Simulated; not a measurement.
Calculated with an electronic-structure code (gas phase, PBE0-D4/def2-TZVP geometries, no zero-point term in ΔE). CCSD(T)/CBS adds triple-zeta CCSD(T) − MP2 to the extrapolated MP2 energy (def2 sets, frozen cores). This one scheme is used for every species. DFT in def2-TZVPP. B3LYP here is the variant with VWN-RPA as its local correlation; programs differ in this. One conformer a species, not always the lowest.

Reaction (hydrogenolysis of a C–C bond): `C=C=C(C)OC` + H₂ → `C=C=COC` + CH₄

CCSD(T)/CBS gives -69.1 kJ/mol.

(1) Another level gave -74.5 kJ/mol. Which?
A. B3LYP/def2-TZVPP
B. PBE/def2-TZVPP
C. HF/def2-TZVPP
D. MP2/def2-TZVPP

Largest T1 diagnostic among the species: 0.013.

Results:

(1) B. PBE -74.5, B3LYP -80.6, MP2/def2-TZVPP -67.1, HF/def2-TZVPP -86.1 kJ/mol.

The D4 term adds +8.4 kJ/mol with B3LYP and +4.7 kJ/mol with PBE0; it sums over pairs of atoms, weighted by their polarisabilities, and B3LYP, whose exchange is more repulsive, gets the larger term. In def2-TZVPP, CCSD(T) changes the Hartree–Fock value by +16.2 kJ/mol (the triples alone add +3.3 kJ/mol) and MP2 changes it by +19.0 kJ/mol.

CCSD(T)/CBS has its own doubt, a few kJ/mol and more with outer-core shells, so smaller differences from it don't rank the levels.

Wall times of runs on species here (2 to 14 atoms): PBE0-D4/def2-TZVP vibrational analysis (2 runs), 0.15 to 1.7 s each on 2 threads; CCSD(T)/def2-TZVPP single point (4 runs), 0.1 s to 9.2 min each on 2 to 4 threads. They ran on AMD EPYC 7R43 or Intel Xeon Platinum 8488C (where recorded). Some hosts were shared, and the program was a development build.
